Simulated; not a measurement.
in.yaml

```yaml
crystal:
  periodic: [false, false, false]
  atoms:
    - {symbol: Al, position_ang: [0.000001, -0.086056, 1.174876]}
    - {symbol: C, position_ang: [-0.000017, -0.040049, 0.152920]}
    - {symbol: O, position_ang: [0.000002, -0.154405, -0.528504]}
    - {symbol: H, position_ang: [0.000015, 0.280510, -0.799293]}
basis:
  gaussian: {orbitals: cc-pVDZ}
total_charge: 1
magnetization: {spin_polarized: false, initial_magnetization: 3}
hamiltonian: {xc: hf, pseudopotentials: {relativity: none}}
accuracy: high
scf: {lower_state_search: off}
output: {orbitals: {seedname: orbitals}}
```

```sh
$ dft run in.yaml --threads 1 --pin off --events-out ev --progress --plain --max-ram 2393MiB
```

How does this run end?

Converged. The input was made wrong on purpose (coordinates in the wrong unit), so the run isn't a sound calculation of what was asked.
```
these checks for a lower state are left out or cut short: stability, starts, cluster_reference, orbital_swaps, neighbouring_geometries, increment
1017 factors; integrals over basis functions are off by at most 3.8e-9 eV
mean field evaluation 1: about -9542.0035 eV, gradient 7.8e1 eV
mean field evaluation 2: about -9542.4390 eV, gradient 7.8e1 eV
mean field evaluation 4: about -9554.8845 eV, gradient 6.2e0 eV
mean field evaluation 8: about -9555.1525 eV, gradient 9.3e-1 eV
mean field evaluation 16: about -9555.1627 eV, gradient 5.9e-7 eV
mean field -9555.16269581 eV, -351.1457523493 hartree, gradient 2.0e-8 eV, S^2 3.750000; 0 other end points of the search recorded, 0 dependent functions left out
reference -9555.16269581 eV, -351.1457523493 hartree; 15, 12 occupied and 36, 39 virtual orbitals, 1017 factors
Total energy: -9555.16269581 eV, -351.1457523493 hartree
Checks for a lower state left out: stability, starts, cluster_reference, orbital_swaps, neighbouring_geometries, increment
```

Timing: the run behind this (4 atoms in its input) took 0.3 s (wall time) on one thread of AMD EPYC 9R45. The host was shared, so the time is rough. The program was a development build.
